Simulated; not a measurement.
Input file:

```yaml
crystal:
  periodic: [false, false, false]
  atoms:
    - {symbol: Be, position_ang: [0.000000, 0.000000, 2.250143]}
    - {symbol: Mg, position_ang: [0.000000, 0.000000, -0.334571]}
    - {symbol: H, position_ang: [0.000000, 0.000000, -1.915571]}
basis:
  gaussian: {orbitals: cc-pVDZ}
magnetization: {spin_polarized: false, initial_magnetization: 1}
correlation: {method: fic_mrcisd_q, electrons: outside_noble_gas, active_space: {window: {electrons: 3, orbitals: 3}, states: [{multiplicity: 3, weights: [0]}]}}
accuracy: high
```

```sh
$ dft run in.yaml --threads 1 --pin off --events-out ev --progress --plain --max-ram 2393MiB
```

(1) What does the program do with this input?

Results:

(1) Refused. The input was made wrong on purpose (impossible set of states or weights), so the run isn't a sound calculation of what was asked.
```
Error: set 0 asks for 1 states and needs as many positive weights; it has [0.0]
```

Time and hardware: the calculation behind this (3 atoms in its input) lasted 0.03 s of wall time on one thread of AMD EPYC 7B13. The host was shared, so the time is rough. The program was a development build.
